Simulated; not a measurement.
Species: Cl2, charge 0, singlet. Cl2 (molecular chlorine, SMILES ClCl).
B3LYP-D3(BJ)/def2-TZVP minimum from the program:
```
Cl
Cl 1 2.0135
```
Charge 0, spin multiplicity 1.

Total energies in hartree. Open shells are spin-unrestricted; no spin-orbit coupling. Correlated methods leave the cores frozen. No relativity.

```tsv
species	HF/cc-pV(T+d)Z	CCSD(T)/cc-pV(T+d)Z	HF/cc-pV(Q+d)Z	CCSD(T)/cc-pV(Q+d)Z	CCSDT(Q)/cc-pV(Q+d)Z
1: Cl2 (molecular chlorine, SMILES ClCl)	-919.00055	-919.43198	-919.00825	-919.47931	-919.48148
2: Cl (doublet)	-459.48556	-459.67356	-459.48916	-459.69449	-459.69547
```

Work out the enthalpy of formation at 298 K (by atomisation, with harmonic B3LYP-D3(BJ) thermal terms and the atoms' measured values of the G2/97 table; no spin-orbit terms) in kJ/mol: take Hartree-Fock from cc-pV(Q+d)Z, extrapolate the CCSD(T) correlation energy as X^-3 (X = 3, 4), and add CCSDT(Q) - CCSD(T) in cc-pV(Q+d)Z. The further terms named in the bracket sum to +0.09234 hartree. 1 hartree = 2625.5 kJ/mol.


Species 1: correlation (64·(-0.47106) - 27·(-0.43143))/37 = -0.49998; step -0.00217; E1 = -919.00825 + (-0.49998) + (-0.00217) = -919.51040
Species 2: correlation (64·(-0.20533) - 27·(-0.18800))/37 = -0.21798; step -0.00098; E2 = -459.48916 + (-0.21798) + (-0.00098) = -459.70812
+1·E1 -2·E2 +0.09234 = -0.00182 hartree = -4.8 kJ/mol. The true value is 0.0 kJ/mol by definition, Cl2 gas being the element's reference state, so the result tests the computed atomisation enthalpy against the atoms' measured values; atomic spin-orbit terms, which the calculations lack, would lower the computed atomisation enthalpy and so raise the enthalpy of formation. The composite differs from it by -4.8 kJ/mol; core, relativistic and spin-orbit terms are not in it.
